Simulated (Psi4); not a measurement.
**SVWN5/cc-pVDZ run of CH7AlSi (SMILES [CH3][AlH][SiH3])**

Aim: the vertical singlet–triplet gap of CH7AlSi at SVWN5/cc-pVDZ, from 2 runs. Input form: a Python script.

The calculation is run with Psi4 1.11.

## (1) Starting point

CH7AlSi has 10 atoms, charge 0, and is taken as a singlet. As SMILES, `[CH3][AlH][SiH3]`. The coordinates come from a PBE0-D4/def2-TZVP relaxation.

Bond lengths: C1–Al2 1.953 Å, Al2–Si3 2.461 Å, C1–H4 1.096 Å, C1–H5 1.092 Å, C1–H6 1.096 Å, Al2–H7 1.593 Å, Si3–H8 1.494 Å, Si3–H9 1.494 Å, Si3–H10 1.490 Å. Some angles: C1–Al2–Si3 120.6°, C1–Al2–H7 118.9°, Si3–Al2–H7 120.4°, Al2–C1–H4 110.5°, Al2–C1–H5 113.7°, Al2–C1–H6 110.2°, Al2–Si3–H8 110.9°, Al2–Si3–H9 110.7°, Al2–Si3–H10 114.1°, H4–C1–H5 108.0°.

## (2) The energy at SVWN5/cc-pVDZ

The input, ch7alsi.py:

```python
import psi4

psi4.set_memory('2200 MB')
psi4.set_num_threads(1)
psi4.set_output_file('ch7alsi.out', False)

geom = psi4.geometry("""
C     -2.69928480     1.82774311    -1.49741898
Al     0.77308696     0.58487024    -1.36230356
Si     2.19529484    -2.09249374     2.16449230
H     -3.60786512     1.24589643    -3.26450188
H     -3.87507239     1.17937807     0.06916398
H     -2.71742617     3.89850500    -1.49363953
H      2.67755295     1.34019377    -3.56723601
H      0.63286928    -4.43632105     2.34515012
H      1.89010407    -0.74644182     4.62699442
H      4.88796559    -2.89808398     1.98496832
units bohr
symmetry c1
""")

psi4.set_options({
    'basis': 'cc-pVDZ',
    'reference': 'rks',
    'puream': True,
    'e_convergence': 1e-09,
    'd_convergence': 1e-08,
    'scf_type': 'pk',
    'dft_radial_points': 99,
    'dft_spherical_points': 590,
})

e, wfn = psi4.energy('scf', dft_functional={"name": "SVWN5", "x_functionals": {"LDA_X": {}}, "c_functionals": {"LDA_C_VWN": {}}}, return_wfn=True)
print('E =', round(e, 9))
```

On the command line:

```console
$ python ch7alsi.py
```

ch7alsi.out:

```text
[...]
  Running in c1 symmetry.
[...]
  Nuclear repulsion =  127.815678262455876
[...]
  Multiplicity = 1
[...]
  Nalpha       = 20
  Nbeta        = 20
[...]
    Number of basis functions: 85
[...]
   @RKS iter   1:  -571.11632612300843   -1.42025e-01   1.03326e-02 DIIS/ADIIS
[...]
   @RKS iter  11:  -571.56232413154760   -2.28511e-11   9.71211e-09 DIIS
[...]
    Orbital Energies [Eh]
    ---------------------
    Doubly Occupied:
       1A    -65.102557     2A    -55.118448     3A     -9.760879
       4A     -5.005851     5A     -3.903683     6A     -3.446859
       7A     -3.446716     8A     -3.445864     9A     -2.540078
      10A     -2.531648    11A     -2.530604    12A     -0.613381
      13A     -0.477975    14A     -0.356965    15A     -0.352617
      16A     -0.349629    17A     -0.300854    18A     -0.300440
      19A     -0.253618    20A     -0.229675
[...]
  @RKS Final Energy:  -571.56232413154760
   => Energetics <=
    Nuclear Repulsion Energy =            127.8156782624558758
    One-Electron Energy =               -1048.1085933938613834
    Two-Electron Energy =                 393.5796995058648804
    DFT Exchange-Correlation Energy =     -44.8491085060069636
    Empirical Dispersion Energy =           0.0000000000000000
    VV10 Nonlocal Energy =                  0.0000000000000000
    Total Energy =                       -571.5623241315475980
[...]
 Multipole Moments:
 ------------------------------------------------------------------------------------
     Multipole            Electronic (a.u.)      Nuclear  (a.u.)        Total (a.u.)
 ------------------------------------------------------------------------------------
 L = 1.  Multiply by 2.5417464519 to convert [e a0] to [Debye]
 Dipole X            :          2.0481455           -2.4225707           -0.3744252
 Dipole Y            :         -0.1181188            0.3413707            0.2232519
 Dipole Z            :         -0.9365310            0.7769082           -0.1596228
 Magnitude           :                                                    0.4642360
[...]
```

On the terminal:

```text
E = -571.562324132
```

Run time: 31 s. Hardware: 1 thread of Intel Xeon Platinum 8175M at 2.50GHz (Skylake/Cascade Lake), shared host; peak memory 0.73 GiB.

## (3) The triplet, same level

The input, job.py:

```python
import psi4

psi4.set_memory('2200 MB')
psi4.set_num_threads(1)
psi4.set_output_file('run.log', False)

mol = psi4.geometry("""
0 3
C     -2.69928480     1.82774311    -1.49741898
Al     0.77308696     0.58487024    -1.36230356
Si     2.19529484    -2.09249374     2.16449230
H     -3.60786512     1.24589643    -3.26450188
H     -3.87507239     1.17937807     0.06916398
H     -2.71742617     3.89850500    -1.49363953
H      2.67755295     1.34019377    -3.56723601
H      0.63286928    -4.43632105     2.34515012
H      1.89010407    -0.74644182     4.62699442
H      4.88796559    -2.89808398     1.98496832
units bohr
symmetry c1
""")

psi4.set_options({
    'basis': 'cc-pVDZ',
    'reference': 'uks',
    'puream': True,
    'e_convergence': 1e-09,
    'd_convergence': 1e-08,
    'scf_type': 'pk',
    'dft_radial_points': 99,
    'dft_spherical_points': 590,
    'maxiter': 100,
})

e_tot = psi4.energy("scf", dft_functional={"name": "SVWN5", "x_functionals": {"LDA_X": {}}, "c_functionals": {"LDA_C_VWN": {}}})
print(f'scf energy: {e_tot:.10f} Eh')
```

On the command line:

```console
$ python job.py
```

run.log:

```text
[...]
  Running in c1 symmetry.
[...]
  Nuclear repulsion =  127.815678262455876
[...]
  Multiplicity = 3
[...]
  Nalpha       = 21
  Nbeta        = 19
[...]
    Number of basis functions: 85
[...]
   @UKS iter   1:  -570.99030858005381   -1.60073e-02   1.02966e-02 DIIS/ADIIS
[...]
   @UKS iter  15:  -571.43162129070276   -1.12323e-10   7.03386e-09 DIIS
[...]
   @S^2 Observed:                2.001799433E+00
[...]
    Orbital Energies [Eh]
    ---------------------
    Alpha Occupied:
       1A    -65.165947     2A    -55.108970     3A     -9.772213
       4A     -5.065278     5A     -3.896371     6A     -3.510221
       7A     -3.504764     8A     -3.504281     9A     -2.530009
      10A     -2.527367    11A     -2.523756    12A     -0.619955
      13A     -0.522529    14A     -0.370416    15A     -0.360876
      16A     -0.355497    17A     -0.335829    18A     -0.333328
      19A     -0.273227    20A     -0.263908    21A     -0.109833
    Alpha Virtual:
      22A     -0.039695    23A     -0.028735    24A      0.006293
      25A      0.015797    26A      0.024456    27A      0.080316
[...]
  @UKS Final Energy:  -571.43162129070276
   => Energetics <=
    Nuclear Repulsion Energy =            127.8156782624558758
    One-Electron Energy =               -1047.2194812910461224
    Two-Electron Energy =                 392.7656092476742060
    DFT Exchange-Correlation Energy =     -44.7934275097866887
    Empirical Dispersion Energy =           0.0000000000000000
    VV10 Nonlocal Energy =                  0.0000000000000000
    Total Energy =                       -571.4316212907027648
  UHF NO Occupations:
  HONO-2 :   19  A 1.9995302
  HONO-1 :   20  A 1.0000000
[...]
 Multipole Moments:
 ------------------------------------------------------------------------------------
     Multipole            Electronic (a.u.)      Nuclear  (a.u.)        Total (a.u.)
 ------------------------------------------------------------------------------------
 L = 1.  Multiply by 2.5417464519 to convert [e a0] to [Debye]
 Dipole X            :          2.1789880           -2.4225707           -0.2435826
 Dipole Y            :         -0.5727809            0.3413707           -0.2314102
 Dipole Z            :         -0.2676309            0.7769082            0.5092773
 Magnitude           :                                                    0.6101201
[...]
```

On the terminal:

```text
scf energy: -571.4316212907 Eh
```

Wall time 45 s (1 thread of Intel Xeon Platinum 8175M at 2.50GHz (Skylake/Cascade Lake), shared host); peak memory 0.73 GiB.

## (4) Summary of results

At SVWN5/cc-pVDZ:

```
                                        quantity          value
                           singlet: total energy  -571.56232 Eh
                          singlet: dipole moment         1.18 D
                            singlet: HOMO energy       -6.25 eV
                            singlet: LUMO energy       -2.60 eV
                          singlet: HOMO–LUMO gap        3.64 eV
                           triplet: total energy  -571.43162 Eh
                          triplet: dipole moment         1.55 D
     triplet: HOMO energy (highest over α and β)       -2.99 eV
                                   triplet: ⟨S²⟩          2.002
vertical energy of the triplet above the singlet       3.557 eV
```

In words: At this shape the triplet lies 3.56 eV (343 kJ/mol) above the singlet.
